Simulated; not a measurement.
We consider Se (R-3, No. 148), described by PBE-D3(BJ) (PAW).

Settings: plane-wave cutoff 500 eV, scalar-relativistic PAW data made under PBE.

Computed at the level's own relaxed cell.

Question: Give the computed equilibrium volume per atom, lattice parameter a and c axis length.

Answer: 
equilibrium volume per atom: 25.17 Å³/atom
lattice parameter a: 10.855 Å
c axis length: 4.440 Å

Note: the volume lies 8 % below that of the published cell.
